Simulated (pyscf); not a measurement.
Single points on ωB97X-D3(BJ)/def2-SVP structures (PySCF, gas phase). Correlated levels are frozen-core, on RHF or UHF. ΔMP2 is the change of the MP2 total energy from the triple- to the quadruple-zeta basis.

### Question
What is the homolytic dissociation enthalpy (298 K, CCSD(T)/def2-TZVPP + ΔMP2(QZVPP)) of the C–O bond of H₃C–O–GaH–OH, to CH₃• + •O–GaH–OH?

### Answer
C–O to CH₃• + •O–GaH–OH: 91.4 kcal/mol. The radicals are drawn with the spin at the cut bond; how far it spreads was not checked. •O–GaH–OH lies 37.3 kcal/mol over its isomer [HO–Ga–OH]• (electronic energy, ωB97M-D3(BJ)/def2-TZVP). The CCSD(T) − MP2 part came from the unnamed code, without density fitting, on the same reference. The frozen core leaves the outer d or s,p core shells of the metals and heavy elements correlated in the MP2 and CC values, and def2-TZVPP describes them poorly, which can shift differences by a few kcal/mol. Elements up to Kr have no core potential and no relativistic terms here.
